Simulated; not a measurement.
C3H4FNO (charge +1), SMILES NC(=O)[CH+][CH]F, a single point in a Gaussian basis

Computed with an electronic-structure code through its Python package.

The script reads `c3h4fno.xyz`:
```text
10

N    -1.87620    0.03650   -0.11860
C    -0.48390    0.24870   -0.34800
O    -0.11530    1.02040   -1.27350
C     0.51390   -0.43080    0.49100
C     1.97970   -0.24070    0.28270
F     2.32420    1.07770    0.51610
H    -2.58720    0.51750   -0.71320
H    -2.20140   -0.59920    0.64330
H     0.18600   -1.10310    1.27280
H     2.26010   -0.52690   -0.75260
```

Interactive session:
```pycon
>>> import dft as az
>>> import numpy as np
>>> geometry = az.Crystal.molecule_from_extxyz("c3h4fno.xyz")
>>> base = (
...     geometry.calculation()
...     .basis(gaussian="6-31G*")
...     .functional("hf")
...     .charge(1)
...     .spin("collinear", total=1)
...     .forces()
... )
>>> out = base.run(threads=1, pin="off")
>>> rep = out.report
>>> type(out).__name__, type(rep).__name__
('RunOutcome', 'dict')
>>> rep["published_state_doubts"]
[]
>>> rep["converged"], rep["free_energy_ev"]
(True, -9368.303485083887)
>>> print(f"E = {rep['free_energy_ev']:.6f} eV = {rep['free_energy_ev'] / 27.211386246:.7f} Ha")
E = -9368.303485 eV = -344.2788030 Ha
>>> print("converged:", rep["converged"], " doubts:", rep["published_state_doubts"] or "none")
converged: True  doubts: none
>>> field = rep["mean_field"]
>>> print("<S^2> =", round(abs(field["state"]["spin_squared"]), 4), " all-electron relativity setting:", field["relativity"])
<S^2> = 1.9959  all-electron relativity setting: none
>>> print("passes:", field["passes"])
passes: {'evaluations': 391, 'products': 412}
>>> if "symmetry" in field:
...     print("occupied orbitals by irrep:", field["symmetry"]["occupied"])
...
occupied orbitals by irrep: [{'A': 23}, {'A': 22}]
>>> symbols = [site.symbol for site in geometry.cartesian_sites]
>>> forces = np.array(rep["forces_ev_ang"])
>>> print("largest force", round(float(np.linalg.norm(forces, axis=1).max()), 4), "eV/A, rms", round(float(np.sqrt((forces ** 2).mean())), 4))
largest force 3.5165 eV/A, rms 1.0585
>>> charges = rep["charge_distribution"]
>>> dipole = np.array(charges["dipole_moment_e_ang"]) * 4.803205
>>> print("dipole (D): {:.3f} {:.3f} {:.3f}, length {:.3f}".format(*dipole, np.linalg.norm(dipole)))
dipole (D): -9.147 -3.817 0.570, length 9.928
>>> print("atom  Mulliken   Lowdin")
atom  Mulliken   Lowdin
>>> for symbol, m, l in zip(symbols, charges["mulliken_charges_e"], charges["lowdin_charges_e"]):
...     print(f"{symbol:4s} {m:9.3f} {l:8.3f}")
...
N       -0.579    0.075
C        0.648   -0.099
O       -0.273    0.155
C       -0.254   -0.097
C        0.294    0.061
F       -0.357   -0.070
H        0.516    0.334
H        0.510    0.328
H        0.273    0.168
H        0.223    0.145
```

Reading the output:
- Total energies depend on the basis set; only differences at equal settings carry meaning.
- The geometry is a force-field or estimated start, not a minimum of this method, and the basis set is short of its limit.
- The run takes the species as open-shell (spin multiplicity 2), which needn't be its ground state.
- The Löwdin charges here are taken after orthogonalising the functions within each atom; they differ from plain Löwdin charges, and their signs can be unphysical.
- The expectation value of S² is noticeably off S(S+1) in at least one run, so that state is spin-contaminated.
- An ion's dipole depends on the origin; the program takes it about the centre of nuclear charge.
- Wall time of the script: 28 s on 1 thread of Arm Neoverse V1 (shared host), peak memory 0.3 GiB.
